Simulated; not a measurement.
System: 1,1,2,2,3,3,4-heptafluorocyclopentane, C$_{5}$H$_{3}$F$_{7}$ (charge 0, singlet). SMILES: FC1(F)C(F)(C(F)(F)CC1F)F
Structure (B3LYP-D3(BJ)/def2-TZVP minimum search):
```xyz
15

F     -2.6656    -0.2599     0.6189
C     -1.5210    -0.3521    -0.1373
C     -0.6280    -1.5157     0.3148
C      0.8246    -1.0500     0.1442
F      1.5360    -1.8552    -0.6802
F      1.4740    -1.0129     1.3345
C      0.7469     0.3969    -0.4371
F      1.7540     1.1869    -0.0515
F      0.7375     0.3230    -1.7921
C     -0.6433     0.8941     0.0224
F     -0.5683     1.2547     1.3267
F     -1.0726     1.9555    -0.6870
H     -1.8120    -0.4342    -1.1855
H     -0.8096    -1.7097     1.3709
H     -0.8086    -2.4252    -0.2517
```
Charge 0, spin multiplicity 1.


Property: enthalpy of formation at 298 K (from the atomisation energy, B3LYP-D3(BJ)/def2-TZVP harmonic zero-point and thermal terms from the program, and the atoms' enthalpies of formation in the G2/97 table; no spin-orbit terms, and no core term in the frozen-core levels), in eV. Valence correlation only, unless marked. UHF or UKS for open shells. No spin-orbit coupling. No relativistic terms. The coupled-cluster limit lacks core correlation, which all-electron functionals hold. CBS marks a two-point X^-3 extrapolation of the correlation energy; Hartree-Fock from the larger set. [CCSD(T)-MP2]/basis is that difference in the basis named.

| level | program | enthalpy of formation at 298 K (eV) | minus last row |
|---|---|---|---|
| HF/cc-pVTZ | unnamed code | 5.43 | 20.88 |
| HF/cc-pVQZ | unnamed code | 5.42 | 20.87 |
| PBE-D4/def2-TZVPD | unnamed code + dftd4 | -18.73 | -3.28 |
| revPBE-D4/def2-TZVPD | unnamed code + dftd4 | -16.00 | -0.55 |
| r2SCAN/def2-TZVPD | unnamed code | -15.96 | -0.51 |
| r2SCAN-D4/def2-TZVPD | unnamed code + dftd4 | -16.07 | -0.62 |
| B3LYP-D3(BJ)/def2-TZVPD | unnamed code + dftd3 | -14.89 | 0.56 |
| BHLYP-D3(BJ)/def2-TZVPD | unnamed code + dftd3 | -11.61 | 3.84 |
| CAM-B3LYP-D3(BJ)/def2-TZVPD | unnamed code + dftd3 | -15.82 | -0.37 |
| LC-wPBE-D3(BJ)/def2-TZVPD | unnamed code + dftd3 | -16.66 | -1.21 |
| MP2/aug-cc-pVDZ | unnamed code | -14.04 | 1.41 |
| MP2/cc-pVDZ | unnamed code | -12.26 | 3.19 |
| SCS-MP2/cc-pVTZ | unnamed code | -14.63 | 0.82 |
| CCSD(T)/aug-cc-pVDZ | unnamed code | -11.02 | 4.43 |
| RI-MP2/CBS(cc-pVTZ,cc-pVQZ)+[CCSD(T)-MP2]/cc-pVTZ | unnamed code | -15.45 | 0.00 |
